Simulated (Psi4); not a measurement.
# CASSCF(6,7)/aug-cc-pVDZ (density fitting, density fitting for correlation, nat orbs yes, sweep point 5) run of [HO2]− (hydroperoxide(1-))

What is the energy change on altering one bond length of [HO2]− (hydroperoxide(1-)) at CASSCF(6,7)/aug-cc-pVDZ (density fitting, density fitting for correlation, nat orbs yes, sweep point 5)? 

The calculation is run with Psi4 1.11.

## (1) The molecule

[HO2]− has 3 atoms, charge -1, and is taken as a singlet. SMILES: `[O-]O`. Geometry: relaxed at GFN2-xTB.

Bond lengths: O1–O2 1.458 Å, O2–H3 0.963 Å. Angles: O1–O2–H3 100.3°.

## (2) A single-point energy at CASSCF(6,7)/aug-cc-pVDZ (density fitting, density fitting for correlation, nat orbs yes, sweep point 5)

Input file calc.dat:

```
memory 1600 MB

molecule molecule1 {
  -1 1
  O     -0.355040     1.013280    -0.080710
  O     -0.244450    -0.436620    -0.180910
  H      0.599490    -0.576670     0.261620
  symmetry c1
}

set globals {
  basis               aug-cc-pVDZ
  puream              true
  scf_type            df
  restricted_docc     [6]
  active              [7]
  mcscf_type          df
  mcscf_maxiter       80
  mcscf_r_convergence 0.0001
  mcscf_e_convergence 1e-06
  nat_orbs            true
}

e_tot = energy("casscf")
```

On the command line:

```
psi4 -i calc.dat -o calc.out -n 1
```

calc.out:

```text
[...]
  Running in c1 symmetry.
[...]
  Nuclear repulsion =   29.875865342683984
[...]
  Multiplicity = 1
[...]
  Nalpha       = 9
  Nbeta        = 9
[...]
    Number of basis functions: 55
[...]
   @DF-RHF iter   1:  -150.07156727142720   -9.49941e-01   8.54627e-03 DIIS/ADIIS
[...]
   @DF-RHF iter  12:  -150.18458420689518   -1.96110e-12   5.65561e-09 DIIS
[...]
    Orbital Energies [Eh]
    ---------------------
    Doubly Occupied:
       1A    -20.328603     2A    -20.256947     3A     -1.123863
       4A     -0.820726     5A     -0.397296     6A     -0.293782
       7A     -0.265546     8A     -0.132077     9A     -0.103654
[...]
      Warning! Maxstep = 2.47, scaling to 0.50
   @DF-MCSCF  2:   -150.214416178570   -2.9567e-02  4.75e-03  0.00e+00   12    1  TS
[...]
   @DF-MCSCF Final Energy: -150.288748716136297
[...]
   ==> Energetics <==
    SCF energy =         -150.184584206895181
    Total MCSCF energy = -150.288748716136297
[...]
 Multipole Moments:
 ------------------------------------------------------------------------------------
     Multipole            Electronic (a.u.)      Nuclear  (a.u.)        Total (a.u.)
 ------------------------------------------------------------------------------------
 L = 1.  Multiply by 2.5417464519 to convert [e a0] to [Debye]
 Dipole X            :         -0.2238829            0.8881296            0.6642467
 Dipole Y            :         -0.2320393           -0.7895879           -1.0216272
 Dipole Z            :         -0.0000000            0.0000000           -0.0000000
 Magnitude           :                                                    1.2185835
[...]
```

It took 16 s on 1 thread of Intel Xeon 6975P-C (Granite Rapids), shared host; peak memory 0.23 GiB.

## (3) The distorted shape, same level

Input file input.dat:

```
memory 1600 mb

molecule {
  -1 1
  O     -0.377160     1.303288    -0.060668
  O     -0.244450    -0.436620    -0.180910
  H      0.599490    -0.576670     0.261620
  units angstrom
  symmetry c1
}

set basis aug-cc-pVDZ
set puream true
set scf_type df
set restricted_docc [6]
set active [7]
set mcscf_type df
set mcscf_maxiter 80
set mcscf_r_convergence 0.0001
set mcscf_e_convergence 1e-06
set nat_orbs true

e_tot, wfn = energy('casscf', return_wfn=True)
```

On the command line:

```
psi4 input.dat output.dat -n 1
```

output.dat:

```text
[...]
  Running in c1 symmetry.
[...]
  Nuclear repulsion =   25.733628197702803
[...]
  Multiplicity = 1
[...]
  Nalpha       = 9
  Nbeta        = 9
[...]
    Number of basis functions: 55
[...]
   @DF-RHF iter   1:  -150.05871640416942   -1.28250e+00   7.92037e-03 ADIIS/DIIS
[...]
   @DF-RHF iter  14:  -150.16396096796385   -5.42855e-12   7.57538e-09 DIIS
[...]
    Orbital Energies [Eh]
    ---------------------
    Doubly Occupied:
       1A    -20.325390     2A    -20.314667     3A     -1.043169
       4A     -0.877452     5A     -0.362000     6A     -0.255591
       7A     -0.212517     8A     -0.187521     9A     -0.165310
[...]
      Warning! Maxstep = 3.56, scaling to 0.50
   @DF-MCSCF  2:   -150.198252863892   -3.2289e-02  6.71e-03  0.00e+00   12    1  TS
[...]
      Warning! Maxstep = 0.54, scaling to 0.50
   @DF-MCSCF  4:   -150.221184860870   -2.5721e-03  5.53e-03  0.00e+00   12    1  TS, DIIS
[...]
      Warning! Maxstep = 2.04, scaling to 0.50
   @DF-MCSCF  8:   -150.196737221931   -1.4030e-02  7.36e-03  4.57e-06    9    1  TS, DIIS
      Warning! Maxstep = 1.06, scaling to 0.50
   @DF-MCSCF  9:   -150.209813245677   -1.3076e-02  7.06e-03  5.20e-06    9    1  TS, DIIS
      Warning! Maxstep = 0.76, scaling to 0.50
   @DF-MCSCF 10:   -150.222886112339   -1.3073e-02  6.80e-03  6.92e-06    9    1  TS, DIIS
      Warning! Maxstep = 0.57, scaling to 0.50
   @DF-MCSCF 11:   -150.230564887392   -7.6788e-03  6.82e-03  6.20e-06    9    1  TS, DIIS
[...]
   @DF-MCSCF Final Energy: -150.282564838877107
[...]
   ==> Energetics <==
    SCF energy =         -150.163960967963817
    Total MCSCF energy = -150.282564838877107
[...]
 Multipole Moments:
 ------------------------------------------------------------------------------------
     Multipole            Electronic (a.u.)      Nuclear  (a.u.)        Total (a.u.)
 ------------------------------------------------------------------------------------
 L = 1.  Multiply by 2.5417464519 to convert [e a0] to [Debye]
 Dipole X            :         -0.2828145            0.8926186            0.6098040
 Dipole Y            :         -0.1240628           -0.9219502           -1.0460130
 Dipole Z            :         -0.0000000            0.0000000           -0.0000000
 Magnitude           :                                                    1.2107866
[...]
```

It took 24 s on 1 thread of Intel Xeon 6975P-C (Granite Rapids), shared host; peak memory 0.23 GiB.

## (4) Outcome

At CASSCF(6,7)/aug-cc-pVDZ (density fitting, density fitting for correlation, nat orbs yes, sweep point 5):

| quantity | value |
| --- | --- |
| first shape: total energy | -150.28875 Eh |
| distorted shape: total energy | -150.28256 Eh |
| energy change with the O1–O2 bond stretched from 1.458 to 1.749 Å | 0.168 eV |

In words: With the O1–O2 bond stretched from 1.458 to 1.749 Å the energy rises by 0.17 eV (3.9 kcal/mol). The first shape isn't relaxed at this level, so the change isn't measured from a minimum.
